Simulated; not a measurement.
Two isomers of C3H6FN: A = `CCC(=N)F`, B = `C/C=N/CF`.

Isolated molecules relaxed with PBE0-D4/def2-TZVP; ΔE leaves out vibrations. CCSD(T)/CBS adds triple-zeta CCSD(T) − MP2 to the extrapolated MP2 energy (def2 sets, frozen cores). DFT in def2-TZVPP. Each species was taken in one conformer, which may not be the lowest.

Which isomer does CCSD(T)/CBS put lower? Give the gap. (An estimate is asked.)

The calculation gave: A, by 15.4 kcal/mol.

Give E(B) − E(A) in kcal/mol with PBE-D4, ωB97M-V, PBE0-D4, CCSD(T)/def2-TZVPP, r2SCAN-D4, LDA (SPW92), HF/def2-TZVPP. (Estimate.)

The calculation gave: PBE-D4 15.7, ωB97M-V 16.3, PBE0-D4 15.8, CCSD(T)/def2-TZVPP 15.5, r2SCAN-D4 16.7, LDA (SPW92) 16.5, HF/def2-TZVPP 13.7. None reverses the order clearly.

Does the order hold for the free energy at 298.15 K (harmonic terms from PBE0-D4)? (An estimate is asked.)

The program gave: Yes: G(B) − G(A) = +14.8 kcal/mol, for one conformer each.

Largest T1 diagnostic: 0.012.

In def2-TZVPP, CCSD(T) changes the Hartree–Fock value by +1.8 kcal/mol (the triples alone add +0.2 kcal/mol) and MP2 changes it by +2.6 kcal/mol. At CCSD(T), def2-SVP lies +1.1 kcal/mol from the extrapolated value and def2-TZVPP +0.0 kcal/mol.

Wall-clock times of runs on species here (11 atoms): PBE0-D4/def2-TZVPP single point (2 runs), 2.1 to 3.5 s each; PBE0-D4/def2-TZVP vibrational analysis (2 runs), 2 to 3.2 min each. They ran on 4 threads of Arm Neoverse V1 or Intel Xeon Platinum 8175M. The hosts were shared, so the times are rough. The program was a development build.
